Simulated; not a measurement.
**What it costs to change the join: C49 TiSi2 (0 1 0) on silicon (0 0 1)**

Periodic stacks without vacuum, C49 TiSi2 (0 1 0) on silicon (0 0 1); both interfaces of a cell carry the change. As cut, the substrate ends in Si and Si planes and the film in Si and Si planes. All cells share the in-plane lattice within 0.1 %; atoms, period and the film's lateral shift were relaxed first with the CHGNet potential, then at PBE, once from one start each, so registries can end apart. The unchanged cell is such a single relaxation too: if a lower arrangement of it exists, the changes cost more than shown. Left out: 2 cells whose period moved by more than 2.5 % (with added atoms, fell by over 1 % or rose by over 10 %) or whose in-plane lattice differs.

Plane-wave PAW runs of the program, PBE at 420 eV, without spin–orbit coupling or a Hubbard term. The stacks are run without spin polarisation. The cells are models built for this series, cut from the relaxed bulk crystals, with the TiSi2 film squeezed in plane by 3.3 % and 2.5 % to fit silicon, not measured interface structures.

```
cell                                       atoms gained or lost  period at the end (Å)  total energy (eV)  energy per atom added, swapped in or removed (eV)
-----------------------------------------  --------------------  ---------------------  -----------------  -------------------------------------------------
unchanged                                                     –                  30.99        -105966.621                                                  –
2 As on substrate sites at each interface          +4 As, −4 Si                  31.28        -122848.309                                                  ?
2 P on substrate sites at each interface            +4 P, −4 Si                  30.89        -106447.445                                              -0.34
2 S added at each interface                                +4 S                  33.10        -109577.078                                              -0.56
2 Se added at each interface                              +4 Se                  33.00        -127843.089                                              -0.04
2 Te added at each interface                              +4 Te                  33.21        -133884.736                                              +0.43
4 P on substrate sites at each interface            +8 P, −8 Si                  30.83        -106928.214                                              -0.34
```

References, each relaxed at the same level, per atom: As from rhombohedral As, -4856.136 eV; P from black phosphorus, -755.674 eV; S from S8 molecule in a box, -902.050 eV; Se from trigonal Se, -5469.079 eV; Si from silicon, -635.810 eV; Te from trigonal Te, -6979.958 eV. Gases are single molecules in a box, without zero-point energy.

Problem. Work out the missing value, for «2 As on substrate sites at each interface», and say where it stands among the rows.

Solution. [-122848.309 − (-105966.621) − 4 × (-4856.136) + 4 × (-635.810)] / 4 = -0.10 eV, number 4 of 6 from the lowest. A positive value means that the change costs energy against the references at 0 K, at PBE.
